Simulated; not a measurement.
# Volume per atom (Å³) in related cells

A. Li (bcc, Im-3m)
B. I (Cmce)
C. LiI (rock salt, Fm-3m)

Plane-wave PAW calculations with the program, its default PAW set. Each column's cells are at rest at that level. Cells are local rest points, mostly with their start's symmetry.

```json
[
 {"system": "A", "PBE+D3(BJ)": "18.33", "r2SCAN+D4 (own geometry)": "20.93"},
 {"system": "B", "PBE+D3(BJ)": "39.69", "r2SCAN+D4 (own geometry)": "42.12"},
 {"system": "C", "PBE+D3(BJ)": "25.13", "r2SCAN+D4 (own geometry)": "26.81"}
]
```

With PBE+D3(BJ) the value is lowest for A and highest for B. With r2SCAN+D4 (own geometry) the value is lowest for A and highest for B.
